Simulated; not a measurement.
Geometry (Å), basis def2-TZVP:
```xyz
2

C     -0.03358     0.03217     0.53039
H      0.03513     0.03574    -0.58156
```

Output of a run of the program:

```
Functional definition: B3LYP
integrals: 0.00 GiB planned
224 factors; their error is unknown
mean field: 0.07 GiB planned
mean field evaluation 1: about -1047.1037 eV, gradient 9.1e0 eV
mean field evaluation 2: about -1047.3199 eV, gradient 6.5e0 eV
mean field evaluation 4: about -1047.5674 eV, gradient 9.2e-2 eV
mean field evaluation 8: about -1047.5595 eV, gradient 8.6e-4 eV
mean field evaluation 16: about -1047.5595 eV, gradient 5.6e-6 eV
mean field -1047.55948752 eV, -38.4971011049 hartree, gradient 5.6e-6 eV, S^2 0.753061; 1 other end points of the search recorded, 0 dependent functions left out
the calculation of the forces begins
reference -1047.55966163 eV, -38.4971075034 hartree; 4, 3 occupied and 33, 34 virtual orbitals, 224 factors
relax step   1: F+E_penalty+E_count = -1047.57105403 eV  Δ(F+E_penalty+E_count) = +0.000e0 eV  max|allowed force component| = 2.663e-1 eV/Å  Δτ_max = 0.0000 Å  (45 SCF iters, accepted)
these checks for a lower state are left out or cut short: starts, cluster_reference, orbital_swaps, neighbouring_geometries, increment
integrals: 0.00 GiB planned
224 factors; their error is unknown
mean field: 0.07 GiB planned
mean field evaluation 32: about -1047.5606 eV, gradient 2.2e-5 eV
mean field -1047.56058724 eV, -38.4971415189 hartree, gradient 2.5e-6 eV, S^2 0.753071; 0 other end points of the search recorded, 0 dependent functions left out
the calculation of the forces begins
reference -1047.56076145 eV, -38.4971479212 hartree; 4, 3 occupied and 33, 34 virtual orbitals, 224 factors
relax step   2: F+E_penalty+E_count = -1047.57215515 eV  Δ(F+E_penalty+E_count) = -1.101e-3 eV  max|allowed force component| = 9.208e-2 eV/Å  Δτ_max = 0.0031 Å  (42 SCF iters, accepted)
these checks for a lower state are left out or cut short: starts, cluster_reference, orbital_swaps, neighbouring_geometries, increment
integrals: 0.00 GiB planned
224 factors; their error is unknown
mean field: 0.07 GiB planned
mean field -1047.56074003 eV, -38.4971471339 hartree, gradient 2.5e-6 eV, S^2 0.753076; 0 other end points of the search recorded, 0 dependent functions left out
the calculation of the forces begins
reference -1047.56091430 eV, -38.4971535381 hartree; 4, 3 occupied and 33, 34 virtual orbitals, 224 factors
relax step   3: F+E_penalty+E_count = -1047.57230875 eV  Δ(F+E_penalty+E_count) = -1.536e-4 eV  max|allowed force component| = 1.612e-3 eV/Å  Δτ_max = 0.0016 Å  (41 SCF iters, accepted)
integrals: 0.00 GiB planned
224 factors; their error is unknown
mean field: 0.07 GiB planned
mean field evaluation 64: about -1047.5607 eV, gradient 2.3e-2 eV
mean field -1047.56074003 eV, -38.4971471339 hartree, gradient 2.5e-6 eV, S^2 0.753076; 2 other end points of the search recorded, 0 dependent functions left out
the calculation of the forces begins
reference -1047.56091430 eV, -38.4971535381 hartree; 4, 3 occupied and 33, 34 virtual orbitals, 224 factors
Total energy: -1047.57248302 eV, -38.4975786809 hartree
Atom 0 at    -0.033868     0.032152     0.535101 Å, force    -0.000100    -0.000005     0.001612 eV/Å
Atom 1 at     0.035424     0.035758    -0.586265 Å, force     0.000100     0.000005    -0.001612 eV/Å
Dipole moment:     0.019220     0.001000    -0.311048 e Å
```

Question: Write an input that produces this run.

Answer: Several could match; the one computed here: 
Input:
```yaml
crystal:
  periodic: [false, false, false]
  atoms:
    - {symbol: C, position_ang: [-0.03357726, 0.03216677, 0.53039385]}
    - {symbol: H, position_ang: [0.03513300, 0.03574262, -0.58155781]}
basis:
  gaussian:
    orbitals: def2-TZVP
hamiltonian:
  xc: b3lyp
  dispersion: d3bj
magnetization: {spin_polarized: true, initial_magnetization: 1}
relax: {f_tol: 0.002, max_steps: 150}
```
